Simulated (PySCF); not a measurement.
# Level of theory and adiabatic energies of losing or gaining an electron: trifluoromethyl

Structure: `F[C](F)F` (CF3•). The parent is a doublet.

All levels share the PBE0-D3(BJ)/ma-def2-SVP structures and the PBE0-D3(BJ)/ma-def2-SVP thermal terms; only the single-point energies (PySCF) change. Values are adiabatic energies of losing or gaining an electron (0 K, eV).

```tsv
level	ionisation energy to the singlet cation	abs. error	time
PBE0-D3(BJ)/def2-SV(P)	8.99	0.07	10 s
PBE0-D3(BJ)/def2-TZVPP	9.05	0.01	20 s
BP86-D3(BJ)/ma-def2-TZVP	9.07	0.01	44 s
PBE0-D3(BJ)/ma-def2-TZVP	9.09	0.03	–
PBE0-D3(BJ)/def2-SVPD	9.21	0.15	12 s
BHandHLYP/ma-def2-TZVP	9.21	0.15	21 s
ATcT 1.112	9.06
```

Times are wall times for all single points of a level on 1 thread of AMD EPYC 7B13, a shared host; the dash marks the run that also made the structures. BP86 ran on a slower path of this set-up, which computes the density-fitting integrals anew in every SCF cycle while the other levels store them. So the times needn't show the usual order of cost, and those levels read slower than they are.

The spread: 0.22 eV, from 8.99 to 9.21.

Bases without diffuse functions serve anions poorly.
